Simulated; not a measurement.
in.yaml

```yaml
crystal:
  periodic: [false, false, false]
  atoms:
    - {symbol: Ge, position_ang: [0.000000, 0.003202, 0.644587]}
    - {symbol: P, position_ang: [0.000000, -0.050258, -1.481526]}
    - {symbol: H, position_ang: [0.000000, 1.313640, -0.927004]}
basis:
  gaussian: {orbitals: cc-pVDZ}
total_charge: 1
magnetization: {spin_polarized: false, initial_magnetization: 1}
correlation: {method: sc_nevpt2, electrons: outside_noble_gas, active_space: {window: {electrons: 3, orbitals: 2}, states: [{multiplicity: 2, weights: [1, 1, 1, 0.5]}]}}
output: {forces: true}
```

```sh
$ dft run in.yaml --threads 1 --pin off --events-out ev --progress --plain --max-ram 2393MiB
```

Log:

```
984 factors; integrals over basis functions are off by at most 1.5e-7 eV
mean field evaluation 1: about -65749.2399 eV, gradient 1.8e1 eV
mean field evaluation 2: about -65749.2457 eV, gradient 1.8e1 eV
mean field evaluation 4: about -65751.1142 eV, gradient 1.5e0 eV
mean field evaluation 8: about -65751.1417 eV, gradient 2.2e-3 eV
mean field evaluation 16: about -65751.8390 eV, gradient 4.1e-1 eV
mean field evaluation 32: about -65751.8458 eV, gradient 3.9e-1 eV
mean field -65751.84901697 eV, -2416.3358831695 hartree, gradient 2.2e-6 eV, S^2 0.750000; 6 other end points of the search recorded, 0 dependent functions left out
reference -65751.84901697 eV, -2416.3358831695 hartree; 24, 23 occupied and 26, 27 virtual orbitals, 984 factors
Error: 4 states are sought, and the space of determinants holds 2 states of this symmetry and spin
```

The run gave no result to rely on (stopped by an error).

Ran on 1 thread of Arm Neoverse V2, shared host: 2.3 s wall, 0.13 GiB peak host memory.
